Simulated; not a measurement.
The cluster C4H2⁺. The state is a doublet with charge 1. Geometry PBE-D4/def2-TZVP.

```xyz
6

C     0.180    0.477   -0.425
C    -0.517   -1.368    1.221
C     0.517    1.369   -1.221
C    -0.180   -0.477    0.425
H    -0.811   -2.145    1.914
H     0.811    2.145   -1.914
```

LC-ωPBE has ω = 0.4 bohr⁻¹. The structure comes from a short search, and lower isomers may exist.

Question: Estimate the α-spin orbital energies around the gap (eV) with PBE-D4/def2-TZVP, r2SCAN-D4/def2-TZVP, PBE0-D4/def2-SVP, BHLYP-D4/def2-TZVP, LC-ωPBE/def2-TZVP.

Answer: 
```json
{"orbital": "HOMO−5", "PBE-D4/def2-TZVP": "-19.99", "r2SCAN-D4/def2-TZVP": "-20.59", "PBE0-D4/def2-SVP": "-21.90", "BHLYP-D4/def2-TZVP": "-23.73", "LC-ωPBE/def2-TZVP": "-24.99"}
{"orbital": "HOMO−4", "PBE-D4/def2-TZVP": "-19.55", "r2SCAN-D4/def2-TZVP": "-20.07", "PBE0-D4/def2-SVP": "-21.48", "BHLYP-D4/def2-TZVP": "-23.23", "LC-ωPBE/def2-TZVP": "-24.45"}
{"orbital": "HOMO−3", "PBE-D4/def2-TZVP": "-16.33", "r2SCAN-D4/def2-TZVP": "-16.69", "PBE0-D4/def2-SVP": "-17.85", "BHLYP-D4/def2-TZVP": "-18.93", "LC-ωPBE/def2-TZVP": "-20.87"}
{"orbital": "HOMO−2", "PBE-D4/def2-TZVP": "-15.85", "r2SCAN-D4/def2-TZVP": "-16.15", "PBE0-D4/def2-SVP": "-17.38", "BHLYP-D4/def2-TZVP": "-18.51", "LC-ωPBE/def2-TZVP": "-20.42"}
{"orbital": "HOMO−1", "PBE-D4/def2-TZVP": "-14.12", "r2SCAN-D4/def2-TZVP": "-14.49", "PBE0-D4/def2-SVP": "-15.41", "BHLYP-D4/def2-TZVP": "-16.29", "LC-ωPBE/def2-TZVP": "-18.10"}
{"orbital": "HOMO", "PBE-D4/def2-TZVP": "-13.48", "r2SCAN-D4/def2-TZVP": "-13.66", "PBE0-D4/def2-SVP": "-14.72", "BHLYP-D4/def2-TZVP": "-15.59", "LC-ωPBE/def2-TZVP": "-17.32"}
{"orbital": "LUMO", "PBE-D4/def2-TZVP": "-9.42", "r2SCAN-D4/def2-TZVP": "-9.35", "PBE0-D4/def2-SVP": "-8.54", "BHLYP-D4/def2-TZVP": "-7.29", "LC-ωPBE/def2-TZVP": "-6.17"}
{"orbital": "LUMO+1", "PBE-D4/def2-TZVP": "-8.90", "r2SCAN-D4/def2-TZVP": "-8.71", "PBE0-D4/def2-SVP": "-8.03", "BHLYP-D4/def2-TZVP": "-6.85", "LC-ωPBE/def2-TZVP": "-5.70"}
{"orbital": "LUMO+2", "PBE-D4/def2-TZVP": "-4.61", "r2SCAN-D4/def2-TZVP": "-4.10", "PBE0-D4/def2-SVP": "-3.12", "BHLYP-D4/def2-TZVP": "-2.42", "LC-ωPBE/def2-TZVP": "-1.00"}
{"orbital": "LUMO+3", "PBE-D4/def2-TZVP": "-4.23", "r2SCAN-D4/def2-TZVP": "-3.63", "PBE0-D4/def2-SVP": "-2.90", "BHLYP-D4/def2-TZVP": "-2.17", "LC-ωPBE/def2-TZVP": "-0.72"}
{"orbital": "LUMO+4", "PBE-D4/def2-TZVP": "-4.19", "r2SCAN-D4/def2-TZVP": "-3.53", "PBE0-D4/def2-SVP": "-2.70", "BHLYP-D4/def2-TZVP": "-1.84", "LC-ωPBE/def2-TZVP": "-0.57"}
{"orbital": "LUMO+5", "PBE-D4/def2-TZVP": "-3.82", "r2SCAN-D4/def2-TZVP": "-2.92", "PBE0-D4/def2-SVP": "-2.60", "BHLYP-D4/def2-TZVP": "-1.83", "LC-ωPBE/def2-TZVP": "-0.25"}
{"orbital": "β HOMO", "PBE-D4/def2-TZVP": "-13.27", "r2SCAN-D4/def2-TZVP": "-13.46", "PBE0-D4/def2-SVP": "-14.43", "BHLYP-D4/def2-TZVP": "-15.30", "LC-ωPBE/def2-TZVP": "-17.00"}
{"orbital": "β LUMO", "PBE-D4/def2-TZVP": "-12.95", "r2SCAN-D4/def2-TZVP": "-12.58", "PBE0-D4/def2-SVP": "-12.01", "BHLYP-D4/def2-TZVP": "-10.71", "LC-ωPBE/def2-TZVP": "-9.54"}
```

Wall times with 6 atoms in the input: PBE0-D4/def2-SVP single point, 2.6 s; LC-wPBE/def2-TZVP single point, 4.2 s; r2SCAN-D4/def2-TZVP single point, 4.4 s; BHLYP-D4/def2-TZVP single point, 4.7 s; PBE-D4/def2-TZVP single point, 10 s. They ran on 4 threads of Arm Neoverse V2. Launch command: `dft run in.yaml --threads 4 --pin off --events-out ev --progress --plain --max-ram 3916MiB`. This isn't a like-for-like benchmark. The hosts were shared with other jobs. The program was a development build.
